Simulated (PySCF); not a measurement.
Match each property card to its molecule.

Structures:
1. `[F][Mg]` (MgF) [radical]
2. `[O]=[Nb-](=[O])([OH])[OH]` ([H2NbO4]-)
3. `C(=C/C)(/C(=O)Cl)C=C` (C6H7ClO)
4. `P` (PH3)

Card P (geometry PBE0-D3(BJ)/def2-SVP):
* Rotational constant B (linear): 15.251 GHz
* Dipole moment (PBE0-D3(BJ)/def2-SVP): 3.12 D
* Point group: C∞v
* Isotropic g value (unrestricted B3LYP/IGLO-III on F, def2-TZVP with a decontracted core on Mg, mean-field spin–orbit): 2.00114
* Largest isotropic hyperfine couplings (means over sets of like nuclei) (unrestricted B3LYP/IGLO-III on F, def2-TZVP with a decontracted core on Mg, mean-field spin–orbit): 25Mg -325.8, 19F +218.1 MHz

Card Q (geometry PBE0-D3(BJ)/def2-SVP):
* Rotational constants A, B, C: 131.443, 131.431, 116.752 GHz
* Static isotropic polarisability (B3LYP/def2-SVPD): 29.9 au
* Point group: C3v
* Lowest singlet excitation (TDDFT B3LYP/def2-SVPD): 7.05 eV (176 nm, f = 0.135)
* HOMO energy (B3LYP/def2-SVPD): -7.63 eV
* Vertical ionisation energy (ΔSCF B3LYP/def2-SVPD): 10.58 eV

Card R (geometry PBE0-D3(BJ)/def2-SVP):
* Rotational constants A, B, C: 3.494, 3.182, 2.986 GHz
* HOMO energy (B3LYP/pcSseg-1 (def2-TZVP on Nb)): -2.05 eV
* Point group: Cs

Card S (geometry PBE0-D3(BJ)/def2-SVP):
- Rotational constants A, B, C: 2.010, 1.488, 1.006 GHz
- Static isotropic polarisability (B3LYP/def2-SVPD): 96.5 au
- Strongest line among the 10 lowest singlet transitions (TDDFT B3LYP/def2-SVPD): S3 at 5.47 eV (226 nm, f = 0.292)
- 13C chemical shifts (computed TMS as zero) by class (GIAO B97-2/pcSseg-1): 173.5 (1 C), 143.9 (1 C), 141.9 (1 C), 138.5 (1 C), 123.0 (1 C), 18.2 (1 C) ppm
- Lowest singlet excitation (TDDFT B3LYP/def2-SVPD): 4.22 eV (294 nm, f = 0.048)
- HOMO energy (B3LYP/def2-SVPD): -6.92 eV
- Vertical ionisation energy (ΔSCF B3LYP/def2-SVPD): 8.93 eV

All species are isolated and taken at one optimised geometry (atoms past krypton carry core potentials, spin–orbit coupling is left out). Electronic properties by PySCF. Hyperfine couplings of like nuclei are means over topologically equivalent atoms, whose single values can differ widely in one geometry. NMR classes are plain means over equivalent atoms (diastereotopic ones count apart unless rotation or inversion swaps them), as if these changed places fast.

Problem. Which card belongs to which structure?

Solution. P = 1, Q = 4, R = 2, S = 3. What ties each card to its structure:
- 1 (card P), MgF, monoisotopic mass 43.0 u, 2 heavy atoms: point group C∞v; a linear rotor with B = 15.251 GHz; dipole 3.12 D; an open shell with its largest isotropic coupling to 25Mg.
- 2 (card R), [H2NbO4]-, monoisotopic mass 158.9 u, 5 heavy atoms: point group Cs; a HOMO at -2.05 eV for the only species of charge -1; an asymmetric top with C = 2.986 GHz.
- 3 (card S), C6H7ClO, monoisotopic mass 130.0 u, 8 heavy atoms: 6 C in 6 classes; the least shielded carbon (173.5 ppm) is an acyl halide carbon; an asymmetric top with C = 1.006 GHz, the lowest such constant on the cards; polarisability 96.5 au for 68 electrons.
- 4 (card Q), PH3, monoisotopic mass 34.0 u, 1 heavy atom: point group C3v; an oblate symmetric top (constants that symmetry makes equal differ by optimisation noise) with C = 116.752 GHz, the highest such constant on the cards; polarisability 29.9 au for 18 electrons.

Timing: 9 timed runs behind this (inputs of 2 to 15 atoms) took 0.76 s to 1.7 min of wall time each (median 8.2 s), on one thread of Arm Neoverse V2 or Intel Xeon 6975P-C (where recorded). Among them: B3LYP/pcSseg-1 Nb:def2-TZVP NMR shielding (7 atoms), 7.4 s; B97-2/pcSseg-1 NMR shielding (15 atoms), 18 s; PBE0-D3(BJ)/def2-SVP geometry optimisation (4 runs, 2 to 15 atoms), 0.76 to 86 s each; TDDFT B3LYP/def2-SVPD (2 runs, 4 to 15 atoms), 1.2 s to 1.7 min each. This isn't a like-for-like benchmark. Some hosts were shared, so the times are rough.
